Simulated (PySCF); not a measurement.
Isomers of C3H6N2, one GFN2-xTB conformer each. Single-point energies are computed at PBE0/pcSseg-1 (PySCF, gas phase, no added dispersion term), electronic only.

Task: Rank them by PBE0/pcSseg-1 energy, lowest first (kJ/mol).
A. `[CH2:1]=[N:2]/[N:3]=[CH:4]\[CH3:5]` with C1–N2–N3–C4 -101°
B. `[NH2:1][CH2:2][C@H:3]1[CH:4]=[N:5]1` with H–N1–C2–C3 61° and -57°, N1–C2–C3–C4 -136°
C. `[CH:1]1=[N:2][NH:3][CH2:4][CH2:5]1` with C1–N2–N3–C4 -11°, N2–N3–C4–C5 14°, N3–C4–C5–C1 -11°, N2–C1–C5–C4 5° (2-pyrazoline)
D. `[CH2:1]=[CH:2]/[CH:3]=[N:4]/[NH2:5]` with C1–C2–C3–N4 179°, C3–N4–N5–H 17° and 158°
E. `CN(C)C#N`

Result: E (0.0), C (24.9), D (76.7), A (102.9), B (135.8).

As drawn, the lowest has a C≡N group, which the highest lacks; the highest has a three-membered ring, a C=N bond and an N–H bond, which the lowest lacks. GFN2-xTB itself gives, in the same order: 0.0, 15.8, 125.6, 79.0, 190.0. Both levels put the same isomer lowest; measured from each level's own lowest isomer, the values differ by up to 54.2 kJ/mol (NC[C@H]1C=N1: 190.0 against 135.8).

Task: Which frontier levels, dipoles and rotational constants go with these structures?

Result: 
```
      SMILES  HOMO (eV, PBE0/pcSseg-1)  LUMO (eV)  dipole (D)      A, B, C (MHz)
    CN(C)C#N                     -6.97       0.95        5.00   9135, 4274, 3038
    C1=NNCC1                     -5.98       0.55        2.42   8255, 7986, 4306
   C=C/C=N/N                     -6.11      -0.63        2.14  35997, 2371, 2227
   C=N/N=C\C                     -6.88      -0.18        2.05  13338, 3365, 2894
NC[C@H]1C=N1                     -6.69      -0.63        2.27  15269, 3404, 3107
```

Time and hardware: 5 timed runs behind this (PBE0/pcSseg-1 NMR shielding; inputs of 11 atoms) took 5.4 to 31 s of wall time each (median 7.6 s), on one thread of Arm Neoverse V1 or Arm Neoverse V2 (where recorded). Some hosts were shared with other jobs, which can slow a run.
